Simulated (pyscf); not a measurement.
Cl–CH(Cl)–Cl + H• -> Cl–CH₂–Cl + Cl•, a substitution at C (doublet surface; C–Cl broken, C–H formed). PySCF, gas phase, ωB97X-D3(BJ)/def2-SVP geometries. Correlated levels are frozen-core, on RHF or UHF. ΔMP2 is the change of the MP2 total energy from the triple- to the quadruple-zeta basis. Energies in kcal/mol from the separated reactants.

Small-basis levels: PySCF, no dispersion term, spherical d functions. AM1 to PM7: differences of heats of formation from MOPAC. GFN2-xTB: tblite. Open shells are spin-unrestricted. 

```json
[
 {"level": "PBE/6-31G*", "barrier": "25.6", "reaction energy": "-24.0"},
 {"level": "B3LYP/LANL2DZ", "barrier": "24.5", "reaction energy": "-46.9"},
 {"level": "B3LYP/6-31G*", "barrier": "29.6", "reaction energy": "-33.5"},
 {"level": "M06-2X/6-31G*", "barrier": "33.9", "reaction energy": "-28.4"},
 {"level": "B3LYP/def2-SVP", "barrier": "28.4", "reaction energy": "-30.3"},
 {"level": "GFN2-xTB", "barrier": "33.0", "reaction energy": "-15.2"},
 {"level": "AM1", "barrier": "24.6", "reaction energy": "-19.6"},
 {"level": "PM3", "barrier": "12.2", "reaction energy": "-19.7"},
 {"level": "PM7", "barrier": "21.6", "reaction energy": "-21.8"},
 {"level": "CCSD(T)/def2-TZVPP + ΔMP2(QZVPP)", "barrier": "33.3", "reaction energy": "-27.5"}
]
```

Against the last row the barrier runs from -21.2 (PM3) to +0.6 kcal/mol (M06-2X/6-31G*). CCSD(T)/def2-TZVPP + ΔMP2(QZVPP) has limits of its own. On the product side the descent ends in what is likely a three-electron adduct, which functionals tend to overbind, 5.0 kcal/mol under the separated species and 64.8 kcal/mol under the saddle at ωB97X-D3(BJ)/def2-TZVP. The same reactants have a lower exit, to HCl + Cl–CH•–Cl (barrier +9.3 kcal/mol at ωB97M-D3(BJ), against +33.2 kcal/mol here). This is the saddle that the search found; another between the same sides may lie lower. The angle at the attacked C is 163°. The CCSD(T) − MP2 part came from the unnamed code, without density fitting, on the same reference. A UHF reference is spin-contaminated (<S²> up to 0.86), which harms MP2 most. Left out: the spin-orbit lowering of Cl.
